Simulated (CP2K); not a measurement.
**SiH3F (SMILES F[SiH3]): AM1**

Aim: the vertical singlet–triplet gap of SiH3F at AM1, from 2 runs. 

Program for the calculation: CP2K 2026.2.

### Step 1. The molecule

The species is SiH3F (5 atoms), meant as a singlet with charge 0. SMILES: `F[SiH3]`. The coordinates come from a PBE0-D4/def2-TZVP relaxation.

Bond lengths: F1–Si2 1.600 Å, Si2–H3 1.482 Å, Si2–H4 1.482 Å, Si2–H5 1.482 Å. Angles: F1–Si2–H3 108.3°, F1–Si2–H4 108.3°, F1–Si2–H5 108.3°, H3–Si2–H4 110.6°, H3–Si2–H5 110.6°, H4–Si2–H5 110.6°.

### Step 2. A single-point energy at AM1

job.inp reads:

```
&GLOBAL
   PROJECT job
   RUN_TYPE ENERGY
   PRINT_LEVEL MEDIUM
&END

&FORCE_EVAL
   METHOD QUICKSTEP
   &DFT
      CHARGE 0
      MULTIPLICITY 1
      &QS
         METHOD AM1
         EPS_DEFAULT 1.0E-10
         &SE
            &COULOMB
               CUTOFF [angstrom] 50
               RC_RANGE [angstrom] 0
            &END
            &EXCHANGE
               CUTOFF [angstrom] 50
               RC_RANGE [angstrom] 0
            &END
         &END
      &END
      &POISSON
         PERIODIC NONE
         POISSON_SOLVER ANALYTIC
      &END
      &SCF
         SCF_GUESS ATOMIC
         EPS_SCF 1.0E-07
         MAX_SCF 40
         &OT ON
            MINIMIZER DIIS
            PRECONDITIONER FULL_ALL
         &END
         &OUTER_SCF
            EPS_SCF 1.0E-07
            MAX_SCF 8
         &END
      &END
      &PRINT
         &MOMENTS
            PERIODIC F
            REFERENCE COM
            MAX_MOMENT 1
         &END
         &MO_CUBES
            NLUMO 5
            NHOMO -1
            WRITE_CUBE F
         &END
         &HIRSHFELD OFF
         &END
      &END
   &END
   &SUBSYS
      &CELL
         ABC [angstrom] 18.2 18.4 18.3
         PERIODIC NONE
      &END
      &COORD
         SCALED T
         F    0.44079396   0.50951359   0.56288798
         Si   0.51320604   0.49961685   0.51432514
         H    0.49061813   0.49019837   0.43711202
         H    0.55305769   0.43447554   0.54068033
         H    0.55920604   0.56552446   0.52274590
      &END
   &END
&END
```

Command:

```bash
$ OMP_NUM_THREADS=1 cp2k.psmp -i job.inp > job.out 2>&1
```

The program printed:

```text
CP2K| version string:                                       CP2K version 2026.2
[...]
 GLOBAL| Method name                                                        CP2K
[...]
 GLOBAL| Run type                                                         ENERGY
[...]
                             - Atoms:                                          5
[...]
                             - Spherical basis functions:                     11
[...]
 Number of electrons:                                                         14
[...]
     1 OT DIIS     0.15E+00    0.0     0.51852580       -20.4371651728 -2.04E+01
[...]
    25 OT DIIS     0.15E+00    0.0     0.00000009       -22.4704872010 -2.91E-13
  *** SCF run converged in    25 steps ***
  Core-core repulsion energy [eV]:                            432.42048583745020
  Core Hamiltonian energy [eV]:                             -1002.03665535234438
  Two-electron integral energy [eV]:                          -83.67376630970897
  Electronic energy [eV]:                                   -1043.87353850719887
  Total energy [eV]:                                         -611.45305266974867
  Atomic reference energy [eV]:                               607.77905789050794
  Heat of formation [kcal/mol]:                               -84.72433905352172
[...]
 SE_DIPOLE| Moment [Debye]         -1.18955667       0.16424601       0.80203158
 SE_DIPOLE| Derivative [a.u.]       0.00000000       0.00000000       0.00000000
 *** WARNING in qs_scf_post_se.F:140 :: Printing of MO cube files not ***
 *** implemented for Semi-Empirical method.                           ***
 ENERGY| Total FORCE_EVAL ( QS ) energy [hartree]            -22.470487200981715
[...]
```

It took 0.42 s on 1 thread of Arm Neoverse V1, shared host.

### Step 3. The triplet

run.inp reads:

```
&GLOBAL
 PROJECT_NAME run
 RUN_TYPE ENERGY
 PRINT_LEVEL MEDIUM
&END GLOBAL
&FORCE_EVAL
 METHOD QS
 &DFT
  MULTIPLICITY 3
  LSD T
  &QS
   METHOD AM1
   EPS_DEFAULT 1.0E-10
   &SE
    &COULOMB
     CUTOFF [angstrom] 50
     RC_RANGE [angstrom] 0
    &END COULOMB
    &EXCHANGE
     CUTOFF [angstrom] 50
     RC_RANGE [angstrom] 0
    &END EXCHANGE
   &END SE
  &END QS
  # no periodic images
  &POISSON
   PERIODIC NONE
   POISSON_SOLVER ANALYTIC
  &END POISSON
  &SCF
   SCF_GUESS ATOMIC
   EPS_SCF 1.0E-07
   MAX_SCF 40
   &OT
    MINIMIZER DIIS
    PRECONDITIONER FULL_ALL
   &END OT
   &OUTER_SCF
    EPS_SCF 1.0E-07
    MAX_SCF 8
   &END OUTER_SCF
  &END SCF
  &PRINT
   &MOMENTS
    PERIODIC F
    REFERENCE COM
    MAX_MOMENT 1
   &END MOMENTS
   &MO_CUBES
    NLUMO 5
    NHOMO -1
    WRITE_CUBE F
   &END MO_CUBES
   &HIRSHFELD OFF
   &END HIRSHFELD
  &END PRINT
 &END DFT
 &SUBSYS
  # vacuum box
  &CELL
   ABC 18.2 18.4 18.3
   PERIODIC NONE
  &END CELL
  &COORD
   SCALED T
   F    0.44079396   0.50951359   0.56288798
   Si   0.51320604   0.49961685   0.51432514
   H    0.49061813   0.49019837   0.43711202
   H    0.55305769   0.43447554   0.54068033
   H    0.55920604   0.56552446   0.52274590
  &END COORD
 &END SUBSYS
&END FORCE_EVAL
```

Command:

```bash
$ OMP_NUM_THREADS=1 cp2k.psmp run.inp > run.out
```

The program printed:

```text
CP2K| version string:                                       CP2K version 2026.2
[...]
 GLOBAL| Method name                                                        CP2K
[...]
 GLOBAL| Run type                                                         ENERGY
[...]
                             - Atoms:                                          5
[...]
                             - Spherical basis functions:                     11
[...]
 Number of electrons:                                                          8
[...]
     1 OT DIIS     0.15E+00    0.0     0.20240038       -20.8077620334 -2.08E+01
[...]
    39 OT DIIS     0.15E+00    0.0     0.00000009       -22.3118645692 -9.81E-13
  *** SCF run converged in    39 steps ***
  Core-core repulsion energy [eV]:                            432.42048583745020
  Core Hamiltonian energy [eV]:                              -997.42274066499965
  Two-electron integral energy [eV]:                          -84.26891303971608
  Electronic energy [eV]:                                   -1039.55719718485761
  Total energy [eV]:                                         -607.13671134740741
  Atomic reference energy [eV]:                               607.77905789050794
  Heat of formation [kcal/mol]:                                14.81286435544504
[...]
 SE_DIPOLE| Moment [Debye]         -0.80045990       0.03912620       0.50099257
 SE_DIPOLE| Derivative [a.u.]       0.00000000       0.00000000       0.00000000
 *** WARNING in qs_scf_post_se.F:140 :: Printing of MO cube files not ***
 *** implemented for Semi-Empirical method.                           ***
 ENERGY| Total FORCE_EVAL ( QS ) energy [hartree]            -22.311864569178251
[...]
```

Run time: 0.8 s. Hardware: 1 thread of Arm Neoverse V1, shared host.

### Step 4. Summary of results

Level: AM1.

| quantity | value |
| --- | --- |
| singlet: total energy | -22.47049 Eh |
| singlet: dipole moment | 1.44 D |
| singlet: heat of formation | -84.7 kcal/mol |
| triplet: total energy | -22.31186 Eh |
| triplet: dipole moment | 0.95 D |
| triplet: heat of formation | 14.8 kcal/mol |
| vertical energy of the triplet above the singlet | 4.316 eV |

In words: At this shape the triplet lies 4.32 eV (100 kcal/mol) above the singlet. Mulliken charges (singlet) run from -0.45 on F1 to +1.17 on Si2. Mulliken charges (triplet) run from -0.39 on F1 to +0.87 on Si2.
